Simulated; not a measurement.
Consider the substitution at a C–C bond: `CC#CO` + `NC#CO` → `COC#CN` + `C#CO`.

Program: an electronic-structure code. Geometries: PBE0-D4/def2-TZVP. ΔE: electronic, gas phase. CCSD(T)/CBS is the MP2 limit (def2-TZVPP, def2-QZVPP) plus CCSD(T) − MP2 in def2-TZVPP, frozen cores. This one scheme is used for every species. DFT in def2-TZVPP. B3LYP here is the variant with VWN-RPA as its local correlation; programs differ in this. HSE06 is defined as in plane-wave codes. One conformer a species, not always the lowest.

`CC#CO`:

```xyz
8

C    -0.332   -0.714    1.164
C    -0.033    0.097   -0.004
C     0.213    0.763   -0.970
O     0.436    1.554   -1.987
H    -0.501   -1.758    0.888
H     0.482   -0.687    1.893
H    -1.237   -0.355    1.662
H     0.972    1.099   -2.647
```

`NC#CO`:

Cartesian coordinates in Å:
```
N 0.439 0.638 1.387
C 0.038 0.127 0.203
C -0.253 -0.397 -0.836
O -0.669 -0.860 -1.990
H 0.893 1.538 1.329
H -0.259 0.621 2.115
H -0.189 -1.667 -2.208
```

`COC#CN`:

Cartesian coordinates in Å:
```
C -0.265 -0.707 1.935
O -1.016 -0.726 0.719
C -0.433 -0.135 -0.283
C 0.077 0.403 -1.229
N 0.698 1.021 -2.257
H 0.690 -1.219 1.796
H -0.088 0.323 2.253
H -0.868 -1.231 2.675
H 0.966 0.415 -3.018
H 0.238 1.855 -2.590
```

`C#CO`:

Cartesian coordinates in Å:
```
C 0.953 0.436 -0.375
C -0.107 -0.061 -0.124
O -1.270 -0.613 0.073
H 1.894 0.879 -0.591
H -1.469 -0.641 1.016
```

```json
{"level": "LDA (SPW92)", "ΔE (kcal/mol)": "15.5", "difference from CCSD(T)/CBS": "2.0"}
{"level": "PBE-D4", "ΔE (kcal/mol)": "14.5", "difference from CCSD(T)/CBS": "1.0"}
{"level": "revPBE-D4", "ΔE (kcal/mol)": "13.9", "difference from CCSD(T)/CBS": "0.4"}
{"level": "BLYP-D4", "ΔE (kcal/mol)": "12.3", "difference from CCSD(T)/CBS": "-1.2"}
{"level": "r2SCAN-D4", "ΔE (kcal/mol)": "13.8", "difference from CCSD(T)/CBS": "0.3"}
{"level": "PBE0-D4", "ΔE (kcal/mol)": "15.0", "difference from CCSD(T)/CBS": "1.5"}
{"level": "B3LYP-D4", "ΔE (kcal/mol)": "13.0", "difference from CCSD(T)/CBS": "-0.5"}
{"level": "r2SCANh-D4", "ΔE (kcal/mol)": "14.1", "difference from CCSD(T)/CBS": "0.6"}
{"level": "r2SCAN0-D4", "ΔE (kcal/mol)": "14.5", "difference from CCSD(T)/CBS": "1.0"}
{"level": "HSE06-D4", "ΔE (kcal/mol)": "15.0", "difference from CCSD(T)/CBS": "1.5"}
{"level": "BHLYP-D4", "ΔE (kcal/mol)": "13.1", "difference from CCSD(T)/CBS": "-0.4"}
{"level": "CAM-B3LYP-D4", "ΔE (kcal/mol)": "12.9", "difference from CCSD(T)/CBS": "-0.6"}
{"level": "ωB97X-V", "ΔE (kcal/mol)": "13.2", "difference from CCSD(T)/CBS": "-0.3"}
{"level": "ωB97M-V", "ΔE (kcal/mol)": "13.5", "difference from CCSD(T)/CBS": "0.0"}
{"level": "B2PLYP", "ΔE (kcal/mol)": "13.2", "difference from CCSD(T)/CBS": "-0.3"}
{"level": "PBE", "ΔE (kcal/mol)": "14.7", "difference from CCSD(T)/CBS": "1.2"}
{"level": "revPBE", "ΔE (kcal/mol)": "14.6", "difference from CCSD(T)/CBS": "1.1"}
{"level": "BLYP", "ΔE (kcal/mol)": "12.7", "difference from CCSD(T)/CBS": "-0.8"}
{"level": "r2SCAN", "ΔE (kcal/mol)": "13.9", "difference from CCSD(T)/CBS": "0.4"}
{"level": "B3LYP", "ΔE (kcal/mol)": "13.2", "difference from CCSD(T)/CBS": "-0.3"}
{"level": "HSE06", "ΔE (kcal/mol)": "15.2", "difference from CCSD(T)/CBS": "1.7"}
{"level": "BHLYP", "ΔE (kcal/mol)": "13.3", "difference from CCSD(T)/CBS": "-0.2"}
{"level": "CAM-B3LYP", "ΔE (kcal/mol)": "13.1", "difference from CCSD(T)/CBS": "-0.4"}
{"level": "LC-ωPBE", "ΔE (kcal/mol)": "15.0", "difference from CCSD(T)/CBS": "1.5"}
{"level": "RPA@PBE/def2-TZVPP", "ΔE (kcal/mol)": "11.6", "difference from CCSD(T)/CBS": "-1.9"}
{"level": "HF/def2-SVP", "ΔE (kcal/mol)": "12.9", "difference from CCSD(T)/CBS": "-0.6"}
{"level": "MP2/def2-SVP", "ΔE (kcal/mol)": "14.3", "difference from CCSD(T)/CBS": "0.8"}
{"level": "CCSD/def2-SVP", "ΔE (kcal/mol)": "13.4", "difference from CCSD(T)/CBS": "-0.1"}
{"level": "CCSD(T)/def2-SVP", "ΔE (kcal/mol)": "13.2", "difference from CCSD(T)/CBS": "-0.3"}
{"level": "HF/def2-TZVPP", "ΔE (kcal/mol)": "12.1", "difference from CCSD(T)/CBS": "-1.4"}
{"level": "MP2/def2-TZVPP", "ΔE (kcal/mol)": "14.1", "difference from CCSD(T)/CBS": "0.6"}
{"level": "SCS-MP2/def2-TZVPP", "ΔE (kcal/mol)": "13.1", "difference from CCSD(T)/CBS": "-0.4"}
{"level": "CCSD/def2-TZVPP", "ΔE (kcal/mol)": "13.2", "difference from CCSD(T)/CBS": "-0.3"}
{"level": "CCSD(T)/def2-TZVPP", "ΔE (kcal/mol)": "13.0", "difference from CCSD(T)/CBS": "-0.5"}
{"level": "HF/def2-QZVPP", "ΔE (kcal/mol)": "12.0", "difference from CCSD(T)/CBS": "-1.5"}
{"level": "MP2/def2-QZVPP", "ΔE (kcal/mol)": "14.3", "difference from CCSD(T)/CBS": "0.8"}
{"level": "SCS-MP2/def2-QZVPP", "ΔE (kcal/mol)": "13.4", "difference from CCSD(T)/CBS": "-0.1"}
{"level": "HF/CBS(def2)", "ΔE (kcal/mol)": "12.0", "difference from CCSD(T)/CBS": "-1.5"}
{"level": "MP2/CBS(def2)", "ΔE (kcal/mol)": "14.5", "difference from CCSD(T)/CBS": "1.0"}
{"level": "CCSD/CBS(def2)", "ΔE (kcal/mol)": "13.7", "difference from CCSD(T)/CBS": "0.2"}
{"level": "CCSD(T)/CBS", "ΔE (kcal/mol)": "13.5", "difference from CCSD(T)/CBS": "0"}
```

Largest T1 diagnostic among the species: 0.013.

In def2-TZVPP, CCSD(T) changes the Hartree–Fock value by +0.9 kcal/mol (the triples alone add −0.2 kcal/mol) and MP2 changes it by +2.0 kcal/mol. Leaving LDA and LC-ωPBE aside and taking each functional with its dispersion term where it has one, the values spread over 2.7 kcal/mol, from BLYP-D4 to HSE06-D4. LDA lies +0.9 kcal/mol from PBE without D4.

CCSD(T)/CBS has its own doubt, a few kJ/mol and more with outer-core shells, so smaller differences from it don't rank the levels.

Wall-clock times of runs on species here (5 to 10 atoms): revPBE-D4/def2-TZVPP single point (4 runs), 0.4 to 2.2 s each on 2 to 4 threads; PBE-D4/def2-TZVPP single point (4 runs), 0.5 to 2.7 s each on 2 to 4 threads; CAM-B3LYP-D4/def2-TZVPP single point (4 runs), 0.55 to 3.1 s each on 2 to 4 threads; r2SCAN-D4/def2-TZVPP single point (4 runs), 1 to 4.8 s each on 2 to 4 threads; MP2/def2-QZVPP single point (3 runs), 7.5 to 22 s each on 2 threads; PBE0-D4/def2-TZVP vibrational analysis (4 runs), 10 s to 2.5 min each on 2 to 4 threads. They ran on Arm Neoverse V2 or Intel Xeon Platinum 8488C. The hosts were shared with other jobs. The program was a development build.
